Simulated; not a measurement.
We consider chalcopyrite AgGaSe2, described by PBEsol (plane waves, PAW).

Numerical settings: plane-wave cutoff 520 eV, 8×8×8 k mesh, Fermi–Dirac smearing 0.01 eV, no spin polarisation, scalar-relativistic PAW data made under PBE.

A third-order Birch–Murnaghan fit to the energies gives V0 = 24.290 Å³/atom, B0 = 60.3 GPa, B′ = 4.8.

```
V (Å³/atom)  P (GPa)
-----------  -------
23.319         2.713
23.805             ?
24.291        -0.003
24.777             ?
25.263             ?
```

Task: Estimate the withheld pressures from this fit; the answers are the runs' own values.

Result: 
- 23.805, P (GPa): 1.280
- 24.777, P (GPa): -1.142
- 25.263, P (GPa): -2.155

The formula P = (3/2) B0 (x^(7/3) − x^(5/3)) [1 + (3/4)(B′ − 4)(x^(2/3) − 1)] with x = V0/V meets the computed pressures within 0.01 GPa when these rounded values are put in.

Shape and atoms are relaxed at each volume.

Note: the bulk modulus comes from volumes at which shape and atoms were relaxed.

Static lattice: no zero-point or thermal effects.

Cost on a shared machine: very roughly 40 core-minutes.
